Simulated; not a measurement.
Basis-set extrapolation for `O=C1CC1(F)F` (PBE0-D4/def2-TZVP geometry, frozen core). Multiplicity 1, RHF reference.

|  | def2-TZVPP | def2-QZVPP |
| --- | --- | --- |
| HF | -388.581443 | -388.598116 |
| MP2 correlation | -1.188659 | -1.285615 |
| CCSD(T) correlation | -1.248532 | not run |

Energies in hartree. Use E(X) = E(∞) + A·exp(−7.88·√X) for Hartree–Fock and E(X) = E(∞) + B·X^(−2.97) for correlation, with X = 3 and 4, and add CCSD(T) minus MP2 of the smaller set to the MP2 limit.

Task: What is the CCSD(T) energy at the basis-set limit?

Result: HF limit: -388.598116 + (-0.016673) × 0.13774 = -388.60041. MP2 limit: -1.285615 + (-0.096956) × 0.74074 = -1.35743. Higher-order term: -1.248532 − (-1.188659) = -0.05987. Total: -390.01771 hartree, 492.9 kJ/mol below CCSD(T)/def2-TZVPP.

Wall times of runs on this molecule (8 atoms): PBE0-D4/def2-TZVPP single point, 2.1 s; CCSD(T)/def2-TZVPP single point, 41 s. They ran on 4 threads of Intel Xeon 6975P-C. The hosts were shared, and the program was a development build.
